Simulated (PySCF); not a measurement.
## Frontier levels across methods

Species: C₆H₈.
Atom-mapped SMILES: `[CH3:1][CH:2]=[C:3]=[C:4]=[CH:5][CH3:6]` (hydrogens: H7, H8, H9 on C1; H10 on C2; H11 on C5; H12, H13, H14 on C6)

Geometry (PBE0-D3(BJ)/def2-SVP, Å), atoms numbered from 1 in this order:
```
atom  x, y, z in Å
C1    -3.1886   -0.1948    0.2153
C2    -1.9770    0.6606    0.4091
C3    -0.7262    0.2361    0.3390
C4     0.4720   -0.1895    0.2683
C5     1.7229   -0.6137    0.1982
C6     2.9338    0.2426    0.3924
H7    -2.9166   -1.2371    0.0016
H8    -3.8055    0.1835   -0.6172
H9    -3.8273   -0.1774    1.1144
H10   -2.1479    1.7235    0.6267
H11    1.8944   -1.6765   -0.0195
H12    3.5747    0.2227   -0.5051
H13    2.6610    1.2855    0.6024
H14    3.5488   -0.1329    1.2275
```

Basis pcSseg-1 throughout (PySCF), one geometry. Geometry: PBE0-D3(BJ)/def2-SVP; no solvent, vibrations or thermal averaging.

Task: How do the orbital energies and the gap change with the method?

Result: 
| method | kind | HOMO (eV) | LUMO (eV) | gap (eV) | SCF cycles |
| --- | --- | --- | --- | --- | --- |
| BLYP | GGA | -5.23 | -1.78 | 3.46 | 15 |
| B97-D | GGA | -5.34 | -1.86 | 3.49 | 13 |
| OPBE | GGA | -5.37 | -1.88 | 3.49 | 15 |
| PBE | GGA | -5.40 | -1.94 | 3.46 | 15 |
| KT3 | GGA | -5.42 | -1.91 | 3.50 | 13 |
| KT2 | GGA | -5.42 | -1.93 | 3.49 | 14 |
| BP86 | GGA | -5.51 | -2.04 | 3.46 | 14 |
| LDA | LDA | -5.56 | -2.14 | 3.42 | 14 |
| B97-2 | global hybrid | -6.14 | -1.16 | 4.98 | 12 |
| B3LYP | global hybrid | -6.17 | -1.29 | 4.88 | 13 |
| PBE0 | global hybrid | -6.37 | -1.12 | 5.25 | 12 |
| mPW1PW91 | global hybrid | -6.40 | -1.14 | 5.25 | 12 |
| BHandHLYP | global hybrid | -7.19 | -0.09 | 7.09 | 12 |
| CAM-B3LYP | range-separated hybrid | -7.54 | -0.04 | 7.50 | 12 |
| wB97X-D | range-separated hybrid | -8.08 | 0.54 | 8.62 | 12 |
| HF | Hartree–Fock | -8.39 | 2.52 | 10.92 | 10 |
| LC-wPBE | range-separated hybrid | -8.82 | 0.95 | 9.77 | 12 |

The HOMO spans 3.59 eV, from BLYP down to LC-wPBE, and the gap runs from 3.42 eV (LDA) to 10.92 eV (HF). Over the methods BLYP (0 %), B97-D (0 %), OPBE (0 %), PBE (0 %), KT3 (0 %), KT2 (0 %), BP86 (0 %), LDA (0 %), B97-2 (21 %), B3LYP (20 %), PBE0 (25 %), mPW1PW91 (25 %), BHandHLYP (50 %), HF (100 %), a straight line through the gap against the share of exact exchange rises by 0.74 eV for each 10 % (correlation coefficient 1.000). The dipole is below 0.03 D at every level.

Timing: 16 timed runs behind this (inputs of 14 atoms) took 3.9 to 18 s of wall time each (median 12 s), on one thread (processor not recorded). Among them: HF/pcSseg-1 NMR shielding, 3.9 s; B3LYP/pcSseg-1 NMR shielding, 8.2 s; B97-2/pcSseg-1 NMR shielding, 11 s; KT2/pcSseg-1 NMR shielding, 12 s; BLYP/pcSseg-1 NMR shielding, 14 s; LC-wPBE/pcSseg-1 NMR shielding, 18 s. The times give a sense of scale, and aren't a controlled comparison.
